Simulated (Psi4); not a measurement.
# C5H10 (1-pentene) at TPSSh/6-31G(d) (spherical functions)

Aim: the vertical singlet–triplet gap of C5H10 (1-pentene) at TPSSh/6-31G* (spherical functions), from 2 runs. 

Program for the calculation: Psi4 1.11.

1 further run of the same task is left out (set aside as unsound or not needed).

### 1 The molecule

C5H10 has 15 atoms, charge 0, and is taken as a singlet. SMILES: `C=CCCC`. Geometry: relaxed at PBE0-D4/def2-TZVP. This is one conformer, not always the lowest.

Bond lengths: C1–C2 1.326 Å, C2–C3 1.492 Å, C3–C4 1.529 Å, C4–C5 1.519 Å, C1–H6 1.084 Å, C1–H7 1.086 Å, C2–H8 1.090 Å, C3–H9 1.097 Å, C3–H10 1.095 Å, C4–H11 1.095 Å, C4–H12 1.096 Å, C5–H13 1.094 Å, C5–H14 1.092 Å, C5–H15 1.092 Å. Some angles: C1–C2–C3 125.5°, C2–C3–C4 113.0°, C3–C4–C5 113.2°, C1–C2–H8 118.8°, C3–C2–H8 115.7°, C2–C1–H6 121.7°, C2–C1–H7 121.3°, C2–C3–H9 108.9°, C2–C3–H10 109.6°, C4–C3–H9 108.6°.

### 2 Energy and gradient at TPSSh/6-31G(d) (spherical functions)

Input file job.py:

```python
import psi4

psi4.set_memory(1600000000)
psi4.set_num_threads(1)
psi4.core.set_output_file('c5h10.out', False)

m = psi4.geometry("""
0 1
C     -0.465800     1.494900     1.641300
C     -0.106700     0.249500     1.363600
C      0.933300    -0.151100     0.371600
C      0.382800    -1.036500    -0.747200
C     -0.616700    -0.321100    -1.638900
H     -1.232300     1.716600     2.374900
H      0.000400     2.340800     1.144800
H     -0.605200    -0.569000     1.882700
H      1.728400    -0.698400     0.892300
H      1.394800     0.744600    -0.058300
H      1.219900    -1.402800    -1.349900
H     -0.084500    -1.923400    -0.303900
H     -0.157700     0.545800    -2.123100
H     -1.472200     0.041100    -1.064100
H     -0.992400    -0.981000    -2.424100
symmetry c1
no_reorient
no_com
""")

options = {'basis': '6-31G*', 'puream': True, 'e_convergence': 1e-09, 'd_convergence': 1e-08, 'scf_type': 'pk', 'dft_radial_points': 99, 'dft_spherical_points': 590}
psi4.set_options(options)

result, w = psi4.gradient('TPSSH', molecule=m, return_wfn=True)
psi4.oeprop(w, 'QUADRUPOLE', 'DIPOLE', 'LOWDIN_CHARGES', title='TPSSH')
print('gradient / Eh bohr^-1')
print(result.np.round(6))
print(f'energy = {w.energy():.10f} Eh')
```

Run with:

```console
$ python job.py
```

c5h10.out, shortened:

```text
[...]
  Running in c1 symmetry.
[...]
  Nuclear repulsion =  174.111530566750531
[...]
  Multiplicity = 1
[...]
  Nalpha       = 20
  Nbeta        = 20
[...]
    Number of basis functions: 90
[...]
   @RKS iter   1:  -196.11486568660166   -3.30325e-01   9.70798e-03 ADIIS/DIIS
[...]
   @RKS iter  11:  -196.54604676089110   -1.50067e-11   8.45379e-09 DIIS
[...]
    Orbital Energies [Eh]
    ---------------------
    Doubly Occupied:
       1A    -10.113502     2A    -10.112483     3A    -10.111209
       4A    -10.103244     5A    -10.098775     6A     -0.783167
       7A     -0.725659     8A     -0.655797     9A     -0.572265
      10A     -0.529900    11A     -0.441063    12A     -0.433600
      13A     -0.418834    14A     -0.382423    15A     -0.364599
      16A     -0.332949    17A     -0.326108    18A     -0.312687
      19A     -0.304555    20A     -0.235467
[...]
  @RKS Final Energy:  -196.54604676089110
   => Energetics <=
    Nuclear Repulsion Energy =            174.1115305667505311
    One-Electron Energy =                -607.3772349462036573
    Two-Electron Energy =                 264.7095958418432247
    DFT Exchange-Correlation Energy =     -27.9899382232811682
    Empirical Dispersion Energy =           0.0000000000000000
    VV10 Nonlocal Energy =                  0.0000000000000000
    Total Energy =                       -196.5460467608911017
[...]
  -Total Gradient:
     Atom            X                  Y                   Z
    ------   -----------------  -----------------  -----------------
       1        0.002984474081    -0.010209544632    -0.002229255121
       2        0.001238651384     0.008891670842    -0.001855500198
       3       -0.005345666840    -0.001541417971    -0.000982944272
       4       -0.001671468929     0.005524703472     0.001196847137
       5        0.003577612213    -0.002267956988     0.003156329734
       6        0.001366874947    -0.001354375614    -0.001261208173
       7       -0.000264710498    -0.001952149574     0.000232461907
       8        0.000550747006     0.001534967307    -0.000795429354
       9       -0.002115834791     0.001317112702    -0.000837636020
      10       -0.001161707998    -0.001554201604     0.000928601082
      11       -0.001761294399     0.000788157215     0.001465408488
      12        0.001023028128     0.001835614719    -0.000770692496
[...]
 Multipole Moments:
 ------------------------------------------------------------------------------------
     Multipole            Electronic (a.u.)      Nuclear  (a.u.)        Total (a.u.)
 ------------------------------------------------------------------------------------
 L = 1.  Multiply by 2.5417464519 to convert [e a0] to [Debye]
 Dipole X            :         -1.0018186            1.0593805            0.0575618
 Dipole Y            :         -2.4311514            2.3215285           -0.1096229
 Dipole Z            :         -9.3298219            9.2855473           -0.0442747
 Magnitude           :                                                    0.1314944
 L = 2.  Multiply by 1.3450342976 to convert [e a0^2] to [Debye ang]
 Quadrupole XX       :       -100.4668171           75.8765897          -24.5902274
 Quadrupole XY       :         32.2985701          -32.2706659            0.0279042
[...]
```

The script printed:

```text
gradient / Eh bohr^-1
[[ 0.002984 -0.01021  -0.002229]
 [ 0.001239  0.008892 -0.001856]
 [-0.005346 -0.001541 -0.000983]
 [-0.001671  0.005525  0.001197]
 [ 0.003578 -0.002268  0.003156]
 [ 0.001367 -0.001354 -0.001261]
 [-0.000265 -0.001952  0.000232]
 [ 0.000551  0.001535 -0.000795]
 [-0.002116  0.001317 -0.000838]
 [-0.001162 -0.001554  0.000929]
 [-0.001761  0.000788  0.001465]
 [ 0.001023  0.001836 -0.000771]
 [-0.000997 -0.00181   0.001186]
 [ 0.001754 -0.000726 -0.00129 ]
 [ 0.000834  0.001517  0.001861]]
energy = -196.5460467609 Eh
```

It took 50 s on 1 thread of AMD EPYC 9R45 (Zen 5), shared host; peak memory 1 GiB.

### 3 The triplet at the same level

Input file c5h10.json:

```json
{
  "schema_name": "qcschema_input",
  "schema_version": 1,
  "molecule": {
    "schema_name": "qcschema_molecule",
    "schema_version": 2,
    "symbols": ["C", "C", "C", "C", "C", "H", "H", "H", "H", "H", "H", "H", "H", "H", "H"],
    "geometry": [-0.88023443, 2.82495158, 3.10160749, -0.20163378, 0.47148667, 2.57683054, 1.76368139, -0.28553762, 0.70222223, 0.72338716, -1.95870113, -1.41200336, -1.1653941, -0.60679106, -3.09707215, -2.3287095, 3.24390387, 4.48791057, 0.00075589, 4.42347091, 2.16335847, -1.14366225, -1.07525416, 3.55778737, 3.26620263, -1.31978473, 1.68620262, 2.63579, 1.40709007, -0.11017103, 2.3052769, -2.65090781, -2.5509413, -0.15968186, -3.63469923, -0.57428777, -0.29800981, 1.03141252, -4.01207754, -2.7820548, 0.07766774, -2.01085757, -1.87536421, -1.85382133, -4.5808851],
    "molecular_charge": 0,
    "molecular_multiplicity": 3,
    "fix_symmetry": "c1"
  },
  "driver": "gradient",
  "model": {
    "method": "tpssh",
    "basis": "6-31G*"
  },
  "keywords": {
    "reference": "uks",
    "puream": true,
    "e_convergence": 1e-09,
    "d_convergence": 1e-08,
    "scf_type": "pk",
    "dft_radial_points": 99,
    "dft_spherical_points": 590,
    "maxiter": 200,
    "scf_properties": ["QUADRUPOLE", "DIPOLE", "LOWDIN_CHARGES"]
  }
}
```

Run with:

```console
$ psi4 --qcschema c5h10.json -n 1 --memory 1600MB
```

stdout, shortened:

```text
[...]
  Running in c1 symmetry.
[...]
  Nuclear repulsion =  174.111530670141377
[...]
  Multiplicity = 3
[...]
  Nalpha       = 21
  Nbeta        = 19
[...]
    Number of basis functions: 90
[...]
   @UKS iter   1:  -195.95638356382238   -1.71843e-01   9.60726e-03 ADIIS/DIIS
[...]
   @UKS iter  14:  -196.38391065134275   -2.41585e-12   9.61968e-09 DIIS
[...]
   @S^2 Observed:                2.009139735E+00
[...]
  @UKS Final Energy:  -196.38391065134275
   => Energetics <=
    Nuclear Repulsion Energy =            174.1115306701413772
    One-Electron Energy =                -607.1335355032001644
    Two-Electron Energy =                 264.6896744299625652
    DFT Exchange-Correlation Energy =     -28.0515802482465801
    Empirical Dispersion Energy =           0.0000000000000000
    VV10 Nonlocal Energy =                  0.0000000000000000
    Total Energy =                       -196.3839106513427737
[...]
  -Total Gradient:
     Atom            X                  Y                   Z
    ------   -----------------  -----------------  -----------------
       1        0.053483734100    -0.196268114158    -0.041834338232
       2       -0.052062938416     0.198929101978     0.040336600120
       3        0.004946302891    -0.007932131179    -0.009493642093
       4       -0.002368496518     0.008371036162     0.003590676987
       5        0.002543939060    -0.002880368288     0.003185017922
       6        0.000415490679    -0.003381302547    -0.000239205639
       7        0.001586294647    -0.002657601105    -0.001144544105
       8       -0.001105169196     0.001983174843     0.000953636142
       9       -0.006044266999     0.003774647186     0.000131963275
      10       -0.001995988974    -0.001636827710     0.001727707919
      11       -0.002416446618     0.001474916137     0.002559314653
      12        0.000739003168     0.001051031538    -0.001165320972
[...]
```

It took 1.7 min on 1 thread of AMD EPYC 9R45 (Zen 5), shared host; peak memory 1 GiB.

### 4 Outcome

At TPSSh/6-31G* (spherical functions):

```
                                        quantity          value
                           singlet: total energy  -196.54605 Eh
                          singlet: dipole moment         0.33 D
                            singlet: HOMO energy       -6.41 eV
                            singlet: LUMO energy        0.47 eV
                          singlet: HOMO–LUMO gap        6.88 eV
               singlet: largest force on an atom     0.559 eV/Å
                           triplet: total energy  -196.38391 Eh
                          triplet: dipole moment         0.22 D
     triplet: HOMO energy (highest over α and β)       -2.02 eV
                                   triplet: ⟨S²⟩          2.009
               triplet: largest force on an atom    10.775 eV/Å
vertical energy of the triplet above the singlet       4.412 eV
```

What this shows: At this shape the triplet lies 4.41 eV (102 kcal/mol) above the singlet. The largest force (singlet) is 0.56 eV/Å: the shape isn't a stationary point for this species at this level.
